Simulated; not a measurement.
An input meant for B2P⁺ (charge 1, singlet; with a point charge).

```yaml
crystal:
  periodic: [false, false, false]
  atoms:
    - {symbol: B, position_ang: [-1.707234, 1.068977, 0.385774]}
    - {symbol: B, position_ang: [-0.507223, -1.585234, -1.198299]}
    - {symbol: P, position_ang: [2.214436, 0.516257, 0.812525]}
basis:
  gaussian: {orbitals: def2-SVPD, point_charges: [{charge: -1.00, position_ang: [5.902, 0.870, 0.953]}]}
total_charge: 1
hamiltonian: {xc: {name: RPBE}}
scf: {omitted_lower_state_checks: [starts]}
output: {forces: true}
```

```sh
$ dft run in.yaml --threads 4 --pin off --events-out ev --progress --plain --max-ram 3916MiB
```

It prints (some lines left out):

```
Functional definition: RPBE
551 factors; their error is unknown
mean field evaluation 1: about -10617.2861 eV, gradient 9.0e0 eV
mean field evaluation 2: about -10613.8428 eV, gradient 2.2e1 eV
mean field evaluation 4: about -10615.0828 eV, gradient 1.8e1 eV
mean field evaluation 8: about -10617.7432 eV, gradient 3.5e-1 eV
mean field evaluation 16: about -10617.7259 eV, gradient 9.1e-5 eV
mean field -10617.72592702 eV, -390.1942308647 hartree, gradient 2.1e-6 eV, S^2 0.000000; 0 other end points of the search recorded, 0 dependent functions left out
reference -10617.72596860 eV, -390.1942323928 hartree; 12, 12 occupied and 52, 52 virtual orbitals, 551 factors
Total energy: -10617.72596860 eV, -390.1942323928 hartree
Atom 0 at    -1.707234     1.068977     0.385774 Å, force     0.424494    -0.290812    -0.160558 eV/Å
Atom 1 at    -0.507223    -1.585234    -1.198299 Å, force     0.439725     0.678721     0.537208 eV/Å
Atom 2 at     2.214436     0.516257     0.812525 Å, force    -0.097158    -0.319024    -0.284266 eV/Å
Dipole moment:    -0.249629    -0.052932    -0.135724 e Å
Checks for a lower state left out: starts
```

Something in this input is off. What?

The geometry is stretched to more than twice its size. The run converged. The result belongs to that input, not to the species as meant.

The calculation behind this (3 atoms in its input) needed 0.65 s on 4 threads of Arm Neoverse V2. The host was shared with other jobs. The program was a development build.
